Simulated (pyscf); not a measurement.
6 silicon, germanium or tin steps of one kind (four-centre exchange, closed-shell): barrier in kcal/mol, from the separated reactants or the lowest minimum found. PySCF, gas phase, ωB97X-D3(BJ)/def2-SVP geometries. Functionals in def2-TZVP; the last column is ωB97M-D3(BJ)/def2-TZVP. Rows were drawn at random from the steps of this kind and element class whose saddle was verified and whose references are stable.

```tsv
step	PBE	B3LYP-D3(BJ)	PBE0-D3(BJ)	ωB97M-D3(BJ)
`[CH3][SnH3]` + `[FH]` -> `[CH4]` + `[F][SnH3]`	21.3	25.8	25.3	27.2
`[NH2][SiH3]` + `[SiH4]` -> `[SiH3][NH][SiH3]` + `[H][H]`	38.6	42.5	39.3	42.9
`[F][Sn]([Cl])([Cl])[SeH]` + `[ClH]` -> `[Cl][Sn]([Cl])([Cl])[SeH]` + `[FH]`	5.1	6.7	5.5	8.9
`[SiH3][O][SiH3]` + `[F][CH2][F]` → `[F][SiH2][O][SiH3]` + `[CH3][F]`	58.6	64.6	65.7	66.9
`[F][C]([F])([SiH3])[O][SiH3]` + `[FH]` → `[F][SiH3]` + `[F][CH]([F])[O][SiH3]`	36.5	42.8	40.9	42.0
`[NH2][SnH3]` + `[H][H]` → `[SnH4]` + `[NH3]`	29.1	33.3	30.9	34.5
```

Differences from the last column (kcal/mol): PBE: mean -5.5, median -5.5, mean size 5.5, lower in 6 of 6; B3LYP-D3(BJ): mean -1.1, median -1.3, mean size 1.4, lower in 5 of 6; PBE0-D3(BJ): mean -2.5, median -2.7, mean size 2.5, lower in 6 of 6. PBE is closest for row 3 (3.8 kcal/mol apart) and farthest for row 4 (8.3 kcal/mol). PBE, r²SCAN and M06-2X carry no added dispersion term. The last column is a level with limits of its own. Each barrier is that of the saddle found. Elements up to Kr have no core potential and no relativistic terms here. Elements past Kr carry the def2 core potentials, without spin-orbit coupling.
